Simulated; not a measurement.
[Cl···H···SiH], doublet: transfer scan

Starting geometry:

```yaml
atoms:
  - { symbol: Cl, position_ang: [-1.4184, 0.0227, 0.0000] }
  - { symbol: H, position_ang: [-0.1396, 0.0227, 0.0000] }
  - { symbol: Si, position_ang: [1.7196, 0.0227, 0.0000] }
  - { symbol: H, position_ang: [2.1160, -1.4568, 0.0000] }
```

From there H2 is moved from one fragment to the other while all else, the fragments' distance too, stays fixed; atoms are numbered as listed. Energies are in eV, counted from the starting geometry at the same level.

Basis cc-pVDZ. Only valence electrons are correlated (noble-gas cores frozen). R marks a restricted (for open shells ROHF) determinant, U an unrestricted one. Active spaces: valence = (13e, 10o) chosen from the atoms' valence shells.

For open shells CISD is restricted-active-space CI with the open shells as a complete middle space. Runs in a small pair space aren't shown, since their orbitals change along the scan. A value is left out where its run failed or describes another state than the reference as far as symmetry and spin tell, or, spin-broken singlets apart, can't be checked. The reference follows the lowest state, whose symmetry changes from A'' to A' between 1.189 and 1.279.

Full CI isn't at hand for all of this; UCCSDT(Q) serves as the reference, and is uncertain by about the last step of the cluster series. The frozen core follows each run's orbitals, which can shift R against U totals by a few meV.

```
distance Cl1-H2 (Å)  UCCSDT(Q)  error RMP2  error CISD  error UCCSDT  error NEVPT2 (valence space)  error MRCISD (valence space)  error MRCISD+Q (valence space)
              1.189      0.198       0.021      -0.021        -0.001                         0.017                        -0.013                          -0.006
              1.279      0.000       0.000       0.000         0.000                         0.000                         0.000                           0.000
              1.339     -0.023       0.000       0.016         0.001                        -0.004                         0.003                           0.002
              1.399      0.015       0.000       0.032         0.002                        -0.006                         0.005                           0.004
              1.458      0.086       0.000       0.046         0.002                        -0.004                         0.007                           0.006
              1.518      0.179       0.001       0.057         0.003                         0.002                         0.007                           0.008
              1.578          –           –           –             –                             –                             –                               –
              1.638          –           –           –             –                             –                             –                               –
              1.698          –           –           –             –                             –                             –                               –
```

Errors are those of relative energies. In total energy the starting point itself misses UCCSDT(Q) by: RMP2 1.193, CISD 0.829, UCCSDT 0.011, NEVPT2 (valence space) 1.393, MRCISD (valence space) 0.529, MRCISD+Q (valence space) 0.044 eV.

Spread of the error over the points with a reference, to 1.518 Å (largest less smallest): UCCSDT 0.004, MRCISD+Q (valence space) 0.014, MRCISD (valence space) 0.020, RMP2 0.021, NEVPT2 (valence space) 0.023, CISD 0.078 eV.

Cost: 175 timed runs behind this (inputs of 4 atoms) took 1.4 s to 2 min of wall time each (median 6 s), on one thread of Arm Neoverse V1. Among them: CCSD(T)/cc-pVDZ (18 runs), 5.5 to 19 s each; CCSDT(Q)/cc-pVDZ (18 runs), 39 s to 2 min each. Launch command: `dft run in.yaml --threads 1 --pin off --events-out ev --progress --plain --max-ram 2393MiB`. Each time covers all that its run computed. The hosts were shared, and the program was a development build.
